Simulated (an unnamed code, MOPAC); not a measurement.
Reaction (SMILES): C (CH4) -> [CH3-] + H+

Wanted: gas-phase deprotonation energy (enthalpy at 298 K), in kcal/mol. Conventions: PM7 with its own dispersion and hydrogen-bond terms; non-relativistic; dispersion terms only where a functional's name holds one; six Cartesian d functions in 6-31G* and its kin unless marked 5d; no spin-orbit coupling. First-principles rows: single points at B3LYP-D3(BJ) geometries (unnamed code), with unscaled harmonic terms from B3LYP/6-31G* at its own minima. Semi-empirical rows: MOPAC heats of formation at their own minima for 298 K, the proton's as measured. Anions need diffuse functions, which STO-3G, LANL2DZ, def2-SVP, cc-pVDZ and Pople sets without + lack.

```tsv
species	coefficient	E at PBE/6-31G* (unnamed code), Eh	E at PBE0/def2-TZVPD (unnamed code), Eh	H(298 K) - E, kcal/mol	heat of formation at PM7 (MOPAC), kcal/mol
C (CH4)	-1	-40.44431	-40.47422	30.76	-14.40
[CH3-]	+1	-39.71778	-39.78933	19.88	35.81
H+	+1	0.00000	0.00000	1.48	365.69
```

1 Eh = 627.5095 kcal/mol.

Question: Compute it at each level from the table.

Answer: 
- PBE/6-31G*: the sum of coefficient times E is 0.72653 Eh, or 455.90 kcal/mol; the thermal terms add -9.40. Result: 446.5 kcal/mol. This basis lacks the diffuse functions that the anion needs.
- PBE0/def2-TZVPD: the sum of coefficient times E is 0.68489 Eh, or 429.77 kcal/mol; the thermal terms add -9.40. Result: 420.4 kcal/mol.
- PM7: the sum of coefficient times heat of formation is 415.90 kcal/mol; it needs no thermal term.
